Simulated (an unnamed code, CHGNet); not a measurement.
For chalcopyrite AgInTe₂, the machine-learned potential CHGNet 0.3.0 (trained on PBE and PBE+U data) gives:

```
Quantity                       Result
---------------------  --------------
lattice constant a            6.491 Å
c axis length                13.393 Å
enthalpy of formation  -0.439 eV/atom
```

Problem. What does LDA (PAW; the unnamed code) give for the same quantities?

Solution. 
- lattice constant a: 6.354 Å (drops by 2.1 %)
- lattice parameter c: 12.634 Å (drops by 5.7 %)
- formation enthalpy: -0.205 eV/atom (moves by +0.234 eV/atom)

Changes are worked out from the printed values.

Unless a cell is named, each level is at its own relaxed cell (CHGNet 0.3.0 35.26, LDA 31.88 Å³/atom).

Levels without +SOC leave out spin–orbit coupling, which shifts energies and cells of such heavy elements.

Caveats: the energies of CHGNet 0.3.0 hold corrections fitted to measured formation enthalpies (CHGNet 0.3.0). The unnamed code's density-functional and Hartree–Fock values are scalar-relativistic unless marked +SOC, with PAW data made under PBE.
